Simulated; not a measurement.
C₄. The state is a singlet with charge 0. Geometry PBE-D4/def2-TZVP.

```tsv
atom	x (Å)	y (Å)	z (Å)
C1	0.2566	0.4639	0.3814
C2	-0.2564	-0.4638	-0.3817
C3	0.4738	1.5604	1.0742
C4	-0.4740	-1.5606	-1.0738
```

The restricted singlet is unstable towards broken spin symmetry in Hartree–Fock (as tested in another run); at PBE-D4/def2-TZVP, r2SCAN-D4/def2-TZVP, PBE0-D4/def2-TZVP, BHLYP-D4/def2-TZVP and others this wasn't settled. At PBE-D4/def2-TZVP an occupied level lies above an empty one. Another isomer (singlet) lies 0.62 eV lower at PBE0-D4/def2-TZVP; other spin states weren't run for this one.

Task: Estimate the orbital energies around the gap (eV) with PBE-D4/def2-TZVP, r2SCAN-D4/def2-TZVP, PBE0-D4/def2-TZVP, BHLYP-D4/def2-TZVP, ωB97X-V/def2-TZVP.

Result: 
```tsv
orbital	PBE-D4/def2-TZVP	r2SCAN-D4/def2-TZVP	PBE0-D4/def2-TZVP	BHLYP-D4/def2-TZVP	ωB97X-V/def2-TZVP
HOMO−5	-16.89	-17.59	-18.98	-20.94	-21.59
HOMO−4	-10.45	-10.66	-11.56	-12.78	-14.17
HOMO−3	-10.10	-10.46	-11.46	-12.27	-13.68
HOMO−2	-8.38	-8.79	-9.97	-11.50	-12.59
HOMO−1	-8.08	-8.47	-9.67	-11.24	-12.29
HOMO	-7.20	-7.41	-8.27	-9.20	-10.46
LUMO	-7.50	-7.40	-6.55	-5.34	-4.28
LUMO+1	-3.53	-3.19	-2.26	-1.20	-0.06
LUMO+2	-3.11	-3.01	-2.23	-0.83	0.30
LUMO+3	0.14	0.72	1.30	2.21	3.49
LUMO+4	1.37	1.84	2.63	3.85	5.08
LUMO+5	2.34	3.18	3.38	4.33	5.61
```

Wall-clock times with 4 atoms in the input: PBE-D4/def2-TZVP single point, 1.2 s; BHLYP-D4/def2-TZVP single point, 1.3 s; r2SCAN-D4/def2-TZVP single point, 2.1 s; PBE0-D4/def2-TZVP single point, 3.2 s; wB97X-V/def2-TZVP single point, 4.1 s. They ran on 4 threads of Arm Neoverse V1. This isn't a like-for-like benchmark. The hosts were shared with other jobs. The program was a development build.
